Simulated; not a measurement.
Born–Oppenheimer molecular dynamics of C₂H₈N₂O (13 atoms, charge 0, multiplicity 1). It starts from a rough guess of a transition structure, not a stationary point.

The calculation used UKS PBE-D4/6-31G.

```json
{"ensemble": "NVE (velocity Verlet)", "time step": "0.5 fs", "steps asked": "150", "starting velocities drawn for": "100 K", "seed": "781459"}
```

First frame:

```xyz
13
Properties=species:S:1:pos:R:3
H 1.216 0.005 -0.067
C 0.346 -1.030 0.282
C -0.855 -0.281 0.122
N -1.882 -0.779 -0.599
O -0.952 0.924 0.527
H 0.243 1.378 0.428
N 1.519 1.312 0.031
H 0.381 -1.977 -0.239
H 0.700 -1.104 1.302
H -1.862 -1.721 -0.944
H -2.664 -0.188 -0.821
H 2.137 1.593 0.775
H 1.672 1.867 -0.797
```

(1) How far do the bonds stretch over the last three quarters of this one trajectory? (Pairs bonded in most of those frames.)

## Answers

(1) 
```tsv
bond	mean (Å)	spread (Å)	shortest	longest
H1–C2	1.125	0.070	1.02	1.23
C2–C3	1.534	0.040	1.46	1.60
C2–H8	1.105	0.012	1.08	1.13
C2–H9	1.104	0.019	1.07	1.13
C3–N4	1.377	0.022	1.35	1.42
C3–O5	1.271	0.029	1.22	1.32
N4–H10	1.016	0.009	1.00	1.04
N4–H11	1.018	0.018	0.99	1.04
H6–N7	1.041	0.072	0.92	1.15
N7–H12	1.025	0.047	0.95	1.11
N7–H13	1.023	0.040	0.96	1.10
```

Mean temperature of the second half: 630 K. The conserved energy stayed within 0.7 meV per atom of its start (net change -0.34 meV per atom), so the integration is sound. The system heated up, since it started high on the potential surface and ran downhill. A run of 0.075 ps of so small a system gives no equilibrium averages. The orbitals stay closed-shell, which can raise the energy where a bond breaks towards radicals; this wasn't checked here. Limits of this set-up: no polarisation functions.

The run took 8.8 min on 1 thread of Arm Neoverse V2, with other jobs on the host, peak memory 0.14 GiB.
